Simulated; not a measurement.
Input file:

```yaml
crystal:
  periodic: [false, false, false]
  atoms:
    - {symbol: Si, position_ang: [0.000000, 0.000000, 0.000000]}
    - {symbol: F, position_ang: [0.000000, 0.000000, 5.136000]}
basis:
  gaussian: {orbitals: 6-31G}
total_charge: 1
magnetization: {spin_polarized: false}
correlation: {method: ccsdt_q, electrons: outside_noble_gas}
```

```sh
$ dft run in.yaml --threads 1 --pin off --events-out ev --progress --plain --max-ram 2393MiB
```

Log:

```
353 factors; integrals over basis functions are off by at most 3.2e-8 eV
mean field evaluation 1: about -10536.4305 eV, gradient 7.7e1 eV
mean field evaluation 2: about -10536.4423 eV, gradient 7.6e1 eV
mean field evaluation 4: about -10537.0646 eV, gradient 7.3e1 eV
mean field evaluation 8: about -10540.8149 eV, gradient 5.3e1 eV
mean field evaluation 16: about -10548.4268 eV, gradient 1.1e-3 eV
mean field evaluation 32: about -10218.4400 eV, gradient 1.4e2 eV
mean field evaluation 64: about -10548.3515 eV, gradient 2.2e-1 eV
mean field evaluation 96: about -10548.3689 eV, gradient 1.1e0 eV
mean field evaluation 128: about -10548.4268 eV, gradient 1.6e-6 eV
mean field evaluation 160: about -10541.8961 eV, gradient 3.0e-3 eV
...
mean field -10548.42683971 eV, -387.6475363789 hartree, gradient 1.6e-6 eV, S^2 0.000000; 8 other end points of the search recorded, 0 dependent functions left out; unrestricted orbitals would lower it
...
determinant -10548.42683971 eV, -387.6475363789 hartree, with singles and doubles -10556.70801917 eV, -387.9518641106 hartree
determinant -10548.28292510 eV, -387.6422476145 hartree, with singles and doubles -10556.66253744 eV, -387.9501926881 hartree
determinant -10548.21880270 eV, -387.6398911597 hartree, with singles and doubles -10556.61280251 eV, -387.9483649631 hartree
determinant -10548.42683971 eV, -387.6475363789 hartree, with singles and doubles -10558.27813303 eV, -388.0095647309 hartree
determinant -10548.28292510 eV, -387.6422476145 hartree, with singles and doubles -10558.30295201 eV, -388.0104768114 hartree
determinant -10548.21880270 eV, -387.6398911597 hartree, with singles and doubles -10558.27494336 eV, -388.0094475128 hartree
...
unrestricted determinant -10555.52482042 eV, -387.9083823589 hartree, S^2 1.0009
6 core orbitals not correlated: weight in the atoms' cores, before any rotation towards them, 1.000 or more for the frozen orbitals, at most 0.000 for the correlated occupied ones
reference -10548.42683971 eV, -387.6475363789 hartree; 5, 5 occupied and 11, 11 virtual orbitals, 353 factors
second order -12.05968899 eV of doubles, -0.00000000 eV of singles
...
cycle  29  -10.22421381 eV  change   -1.1e-6 eV  update   5.0e-6
cycle  30  -10.22421511 eV  change   -1.3e-6 eV  update   3.9e-6
cycle  31  -10.22421519 eV  change   -7.8e-8 eV  update   4.0e-6
cycle  32  -10.22421502 eV  change    1.7e-7 eV  update   3.8e-6
cycle  33  -10.22421488 eV  change    1.4e-7 eV  update   4.6e-6
cycle  34  -10.22421488 eV  change   -2.5e-9 eV  update   3.5e-6
cycle  35  -10.22421493 eV  change   -4.8e-8 eV  update   8.0e-7
cycle  36  -10.22421494 eV  change   -8.0e-9 eV  update   1.2e-6
cycle  37  -10.22421494 eV  change    2.2e-9 eV  update   8.8e-7
cycle  38  -10.22421494 eV  change   6.4e-10 eV  update   2.1e-7
perturbative correction 0.00050452 eV, 0.0000185409 hartree
WARN: these amplitudes may be one of several solutions (largest doubles amplitude 1.02, level shift 17.19 eV)
WARN: in the space of 8 natural orbitals, full CI finds another state of this spin 0.117 eV below this run's state, or below the method's energy where it doesn't find this run's state
Total energy: -10558.65055013 eV, -388.0232508067 hartree
```

The T1 diagnostic is 0.060. The program found a lower state of this spin, so this energy isn't the lowest state's.

Ran on 1 thread of Arm Neoverse V2, shared host: 2.4 s wall, 0.15 GiB peak host memory.
